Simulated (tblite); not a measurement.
# GFN1-xTB run of C5H6S (SMILES Cc1ccsc1)

What is the vertical ionisation energy of C5H6S at GFN1-xTB? 

The calculation is run with tblite 0.8.0.

9 further runs of the same task are left out: 9 set aside as unsound or not needed.

## 1. The structure to begin with

The species is C5H6S (12 atoms), meant as a singlet with charge 0. SMILES: `Cc1ccsc1`. The shape is that of a PBE0-D4/def2-TZVP optimisation.

Bond lengths: C1–C2 1.493 Å, C2–C3 1.423 Å, C3–C4 1.362 Å, C4–S5 1.705 Å, C2–C6 1.366 Å, S5–C6 1.706 Å, C1–H7 1.091 Å, C1–H8 1.094 Å, C1–H9 1.094 Å, C3–H10 1.083 Å, C4–H11 1.079 Å, C6–H12 1.080 Å. Some angles: C1–C2–C3 124.0°, C1–C2–C6 124.7°, C3–C2–C6 111.2°, C2–C3–C4 113.2°, C3–C4–S5 111.4°, C4–S5–C6 92.0°, C2–C6–S5 112.3°, C2–C1–H7 111.3°, C2–C1–H8 111.2°, C2–C1–H9 111.2°.

## 2. Energy and forces at GFN1-xTB

start.xyz reads:

```xyz
12
start geometry
C     -0.559360    -0.591360     1.528550
C     -0.158900     0.026180     0.229440
C      0.775370    -0.553790    -0.673670
C      0.977320     0.197620    -1.791100
S      0.036710     1.618980    -1.762770
C     -0.635610     1.213700    -0.247630
H     -1.290180     0.026330     2.051760
H     -1.001710    -1.579720     1.376020
H      0.304250    -0.721100     2.186730
H      1.276270    -1.496870    -0.493190
H      1.628230    -0.010670    -2.626420
H     -1.352420     1.870700     0.222270
```

xtb_job.py reads:

```python
# GFN1-xTB energy and gradient
import json
import numpy as np
from tblite.interface import Calculator
from tblite.interface import symbols_to_numbers

symbols = list(map(str, np.loadtxt("start.xyz", skiprows=2, usecols=0, dtype=str, ndmin=1)))
numbers = np.array(symbols_to_numbers(symbols))
positions = np.loadtxt("start.xyz", skiprows=2, usecols=(1, 2, 3), ndmin=2) / 0.529177210903

xtb = Calculator("GFN1-xTB", numbers, positions, charge=0, uhf=0)
xtb.set("verbosity", 0)
xtb.set("accuracy", 0.1)
xtb.add("spin-polarization", 1.0)
result = xtb.singlepoint()

print(f"total energy: {result.get('energy'):.8f} Eh")
eps = np.atleast_2d(result.get("orbital-energies")) * 27.211386
occ = np.atleast_2d(result.get("orbital-occupations"))
filled = occ.sum(axis=0) if eps.shape[0] == 1 else occ[0]
homo = np.nonzero(filled > 0.5)[0].max()
print(f"HOMO {eps[0, homo]:.4f} eV")
if homo + 1 < eps.shape[1]:
    print(f"LUMO {eps[0, homo + 1]:.4f} eV, gap {eps[0, homo + 1] - eps[0, homo]:.4f} eV")
mu = result.get("dipole") * 2.541746
print(f"dipole: {np.linalg.norm(mu):.4f} D, components " + " ".join(f"{c:.4f}" for c in mu))
q = result.get("charges")
g = result.get("gradient")
print("atom     charge      dE/dx        dE/dy        dE/dz   (Eh/bohr)")
for i, s in enumerate(symbols):
    print(f"{s:<2}{i + 1:<3} {q[i]:9.4f} {g[i, 0]:12.7f} {g[i, 1]:12.7f} {g[i, 2]:12.7f}")
print(f"gradient norm {np.linalg.norm(g):.6f} Eh/bohr")
out = {k: np.asarray(result.get(k)).tolist() for k in ("energy", "gradient", "charges", "dipole", "orbital-energies", "orbital-occupations")}
out.update(symbols=symbols, positions=(positions * 0.529177210903).tolist())
json.dump(out, open("results.json", "w"))
```

Started as:

```console
$ python xtb_job.py
```

What it wrote:

```text
total energy: -17.48352143 Eh
HOMO -11.1236 eV
LUMO -6.9932 eV, gap 4.1304 eV
dipole: 0.3318 D, components -0.0464 -0.1853 0.2713
atom     charge      dE/dx        dE/dy        dE/dz   (Eh/bohr)
C 1     -0.0811    0.0012274    0.0038706   -0.0060417
C 2     -0.0163   -0.0003085   -0.0034600    0.0041218
C 3     -0.0754   -0.0036895    0.0045699    0.0011709
C 4      0.0061   -0.0002575    0.0043406   -0.0041372
S 5     -0.0248    0.0019453   -0.0109241    0.0083447
C 6     -0.0128    0.0013089    0.0029024   -0.0051805
H 7      0.0308    0.0000331   -0.0008893    0.0008803
H 8      0.0355   -0.0004422   -0.0006271    0.0012662
H 9      0.0355   -0.0003685   -0.0005785    0.0013177
H 10     0.0314    0.0007883   -0.0004639   -0.0007979
H 11     0.0360    0.0007634    0.0002260   -0.0014786
H 12     0.0352   -0.0010001    0.0010334    0.0005344
gradient norm 0.019907 Eh/bohr
```

Run time: 0.18 s. Hardware: 1 thread of Arm Neoverse V1, shared host.

## 3. The doublet cation, same level

job.py reads:

```python
import json
import numpy as np
from ase import Atoms
from ase.units import Bohr
from tblite.ase import TBLite
from ase.units import Debye

system = Atoms(["C", "C", "C", "C", "S", "C", "H", "H", "H", "H", "H", "H"], positions=Bohr * np.array([
    [-1.057037, -1.117508, 2.888541],
    [-0.300277, 0.049473, 0.433579],
    [1.465237, -1.046511, -1.273052],
    [1.846867, 0.373448, -3.384688],
    [0.069372, 3.059429, -3.331153],
    [-1.201129, 2.293561, -0.467953],
    [-2.438087, 0.049756, 3.877264],
    [-1.892958, -2.985238, 2.600301],
    [0.574949, -1.362682, 4.132321],
    [2.411801, -2.828674, -0.931994],
    [3.076909, -0.020163, -4.963214],
    [-2.555703, 3.535111, 0.420029],
]))
start = system.get_positions()

system.calc = TBLite(
    method="GFN1-xTB",
    charge=1,
    multiplicity=2,
    accuracy=0.1,
    spin_polarization=1.0,
)
print(f"Potential energy: {system.get_potential_energy():.6f} eV")
print(f"Dipole: {np.linalg.norm(system.get_dipole_moment()) / Debye:.4f} D")
for a, q in zip(system, system.get_charges()):
    print(f"{a.symbol}{a.index + 1} {q:+.4f}")
print("Forces (eV/angstrom):")
for a, F in zip(system, system.get_forces()):
    print(f"{a.symbol:<2} {F[0]:11.6f} {F[1]:11.6f} {F[2]:11.6f}")
json.dump(dict(energy=system.get_potential_energy(), forces=system.get_forces().tolist(), dipole=system.get_dipole_moment().tolist(), charges=system.get_charges().tolist(),
               symbols=system.get_chemical_symbols(), start=start.tolist(), final=system.positions.tolist()), open("results.json", "w"))
```

Started as:

```console
$ python job.py
```

What it wrote:

```text
------------------------------------------------------------
  cycle        total energy    energy error   density error
------------------------------------------------------------
      1     -16.93038253055  -1.7176669E+01   4.1365321E-01
      2     -16.93735864519  -6.9761146E-03   2.6218735E-01
      3     -16.87269065102   6.4667994E-02   1.5536993E-01
      4     -16.95163467061  -7.8944020E-02   4.5444163E-02
      5     -16.95481202582  -3.1773552E-03   3.8035571E-02
      6     -16.95503050836  -2.1848254E-04   3.6706068E-02
      7     -16.95576379409  -7.3328573E-04   2.7823112E-02
      8     -16.95711418513  -1.3503910E-03   6.7519130E-03
      9     -16.95719322999  -7.9044862E-05   3.5781972E-03
     10     -16.95720787870  -1.4648713E-05   2.0687013E-03
     11     -16.95721660220  -8.7235004E-06   3.4374399E-04
     12     -16.95721667119  -6.8983812E-08   3.2546436E-04
     13     -16.95721687902  -2.0782712E-07   4.2472532E-05
     14     -16.95721687905  -3.0055958E-11   4.4099467E-05
     15     -16.95721688312  -4.0717154E-09   5.7029636E-06
     16     -16.95721688295   1.6675017E-10   1.0504739E-05
     17     -16.95721688313  -1.7828583E-10   4.8848340E-06
     18     -16.95721688318  -4.8252957E-11   4.9063787E-07
------------------------------------------------------------

 total:                                   0.014 sec
Potential energy: -461.429375 eV
Dipole: 2.0929 D
C1 -0.0769
C2 +0.0885
C3 -0.0413
C4 +0.1361
S5 +0.1000
C6 +0.1324
H7 +0.0817
H8 +0.1162
H9 +0.1165
H10 +0.1038
H11 +0.1226
H12 +0.1204
Forces (eV/angstrom):
C    -0.141454    0.486577   -0.297091
C     1.078239   -2.670414    1.067320
C    -0.027153   -0.397542    0.461392
C     0.406025   -0.745265    0.125445
S    -0.966333    1.211589    0.290454
C    -0.533004    2.208947   -1.459817
H     0.017585    0.025422   -0.051352
H     0.146535   -0.053664   -0.073082
H     0.074395   -0.099534   -0.117199
H    -0.042080    0.029202    0.037823
H     0.019460   -0.021468   -0.008468
H    -0.032215    0.026150    0.024573
```

Wall time 0.22 s (1 thread of Arm Neoverse V1, shared host).

## 4. Results

At GFN1-xTB:

| quantity | value |
| --- | --- |
| singlet C5H6S: total energy | -17.48352 Eh |
| singlet C5H6S: dipole moment | 0.33 D |
| singlet C5H6S: HOMO energy | -11.12 eV |
| singlet C5H6S: LUMO energy | -6.99 eV |
| singlet C5H6S: HOMO–LUMO gap | 4.13 eV |
| singlet C5H6S: largest force on an atom | 0.714 eV/Å |
| doublet cation: total energy | -16.95722 Eh |
| doublet cation: largest force on an atom | 3.071 eV/Å |
| vertical ionisation energy (to the doublet cation) | 14.321 eV |

What this shows: The vertical ionisation energy comes to 14.32 eV (1382 kJ/mol). The largest force (singlet C5H6S) is 0.71 eV/Å: the shape isn't a stationary point for this species at this level. xTB total energies overstate such differences by several eV unless an empirical shift is taken off; none is applied here.
